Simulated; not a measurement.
What each rung costs, and what it gives

Saddle point of C2H5NS, singlet (C₂H₅NS (CC(=N)S) → C₂H₅NS (C=C(N)S); bonds formed: H1–N5; bonds broken: H1–C2), PBE0-D4/def2-TZVP structure:

H1  (-1.247, -0.346, -0.815)
C2  (0.043, -1.032, -0.381)
C3  (-0.081, 0.260, 0.221)
S4  (0.857, 1.035, 1.463)
N5  (-1.161, 0.818, -0.281)
H6  (0.437, -1.871, 0.186)
H7  (0.445, -0.964, -1.391)
H8  (1.947, 0.265, 1.328)
H9  (-1.241, 1.835, -0.330)
(Å)

Barriers are electronic and count from the start structure reached by relaxing down the imaginary mode.

Basis: as named in each row; cores frozen in the correlated methods. B3LYP uses VWN-RPA correlation. Extrapolation: Hartree–Fock as exp(−7.88 √X), correlation as X^−2.97.

Times are rough, for one single point on 4 threads of a shared host (Arm Neoverse V1).

The estimate by CCSD(T) at an estimated basis limit (MP2 extrapolated from triple and quadruple zeta, plus CCSD(T) − MP2 in triple zeta) is 66.34 kcal/mol.

```json
{"method": "HF", "basis": "STO-3G", "time (s)": "under 1", "barrier (kcal/mol)": "104.10", "method less estimate": "37.75"}
{"method": "PBE-D4", "basis": "STO-3G", "time (s)": "under 1", "barrier (kcal/mol)": "66.52", "method less estimate": "0.18"}
{"method": "SPW92", "basis": "def2-SVP", "time (s)": "under 1", "barrier (kcal/mol)": "50.48", "method less estimate": "-15.86"}
{"method": "B3LYP-D4", "basis": "6-31G", "time (s)": "under 1", "barrier (kcal/mol)": "66.75", "method less estimate": "0.41"}
{"method": "PBE-D4", "basis": "def2-SVP", "time (s)": "under 1", "barrier (kcal/mol)": "56.01", "method less estimate": "-10.33"}
{"method": "PBE0-D4", "basis": "def2-SVP", "time (s)": "under 1", "barrier (kcal/mol)": "61.32", "method less estimate": "-5.03"}
{"method": "SPW92", "basis": "def2-TZVPP", "time (s)": "under 1", "barrier (kcal/mol)": "52.02", "method less estimate": "-14.33"}
{"method": "PBE-D4", "basis": "def2-TZVPP", "time (s)": "2", "barrier (kcal/mol)": "57.40", "method less estimate": "-8.95"}
{"method": "BLYP-D4", "basis": "def2-TZVPP", "time (s)": "2", "barrier (kcal/mol)": "60.89", "method less estimate": "-5.46"}
{"method": "B3LYP-D4", "basis": "def2-TZVPP", "time (s)": "2", "barrier (kcal/mol)": "64.46", "method less estimate": "-1.88"}
{"method": "BHLYP-D4", "basis": "def2-TZVPP", "time (s)": "2", "barrier (kcal/mol)": "70.41", "method less estimate": "4.06"}
{"method": "PBE0-D4", "basis": "def2-TZVPP", "time (s)": "2", "barrier (kcal/mol)": "62.25", "method less estimate": "-4.10"}
{"method": "CAM-B3LYP-D4", "basis": "def2-TZVPP", "time (s)": "2", "barrier (kcal/mol)": "65.99", "method less estimate": "-0.35"}
{"method": "CCSD(T)", "basis": "def2-SVP", "time (s)": "2", "barrier (kcal/mol)": "68.20", "method less estimate": "1.85"}
{"method": "wB97M-V", "basis": "def2-SVP", "time (s)": "3", "barrier (kcal/mol)": "63.40", "method less estimate": "-2.94"}
{"method": "r2SCAN-D4", "basis": "def2-TZVPP", "time (s)": "3", "barrier (kcal/mol)": "61.66", "method less estimate": "-4.68"}
{"method": "RPA on PBE", "basis": "def2-TZVPP", "time (s)": "3", "barrier (kcal/mol)": "66.20", "method less estimate": "-0.15"}
{"method": "r2SCAN0-D4", "basis": "def2-TZVPP", "time (s)": "3", "barrier (kcal/mol)": "64.77", "method less estimate": "-1.57"}
{"method": "B2PLYP", "basis": "def2-TZVPP", "time (s)": "4", "barrier (kcal/mol)": "65.28", "method less estimate": "-1.07"}
{"method": "PBE-QIDH", "basis": "def2-TZVPP", "time (s)": "4", "barrier (kcal/mol)": "65.31", "method less estimate": "-1.03"}
{"method": "wB97X-V", "basis": "def2-TZVPP", "time (s)": "5", "barrier (kcal/mol)": "66.84", "method less estimate": "0.50"}
{"method": "B97M-V", "basis": "def2-TZVPP", "time (s)": "6", "barrier (kcal/mol)": "64.87", "method less estimate": "-1.47"}
{"method": "wB97M-V", "basis": "def2-TZVPP", "time (s)": "6", "barrier (kcal/mol)": "65.09", "method less estimate": "-1.25"}
{"method": "MP2", "basis": "def2-QZVPP", "time (s)": "14", "barrier (kcal/mol)": "64.10", "method less estimate": "-2.24"}
{"method": "CCSD(T)", "basis": "def2-TZVPP", "time (s)": "53", "barrier (kcal/mol)": "66.81", "method less estimate": "0.47"}
```

All methods are single points on the PBE0-D4 structures.

No T1 diagnostic of these runs exceeds 0.017.
